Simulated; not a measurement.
Someone proposes this structure and relaxes it. Ethylene (intended: SMILES C=C), every atom displaced at random, sigma 0.20 A.

```xyz
6

C     -0.7269     0.0166     0.0411
C      1.0649    -0.2245     0.2171
H     -1.2478     0.8646     0.3792
H     -1.4255    -0.8509    -0.3213
H      1.1553    -0.6816    -0.4323
H      1.1799     0.8759     0.1162
```
Charge 0, spin multiplicity 1.

The numbers are results of PBE-D3(BJ)/def2-TZVP, restricted, not measurements.

After 7 energy evaluations the energy has fallen by 153.8 kcal/mol and the intended bonds are there. The end point (D2h): minimum.

Final geometry:
```xyz
6

C     -0.6648     0.0010     0.0446
C      0.6648    -0.0008    -0.0446
H     -1.2137     0.8644     0.4261
H     -1.2615    -0.8612    -0.2601
H      1.2132    -0.8642    -0.4267
H      1.2619     0.8610     0.2606
```

Bonds are judged by distance (1.2 times the sum of covalent radii, 1.32 for bridging hydrogen, 1.5 where pieces are held stiffly; atoms across a flat four-ring of two O, N, S or halogen bridges, and doubly bridged s-block atoms, are not joined).
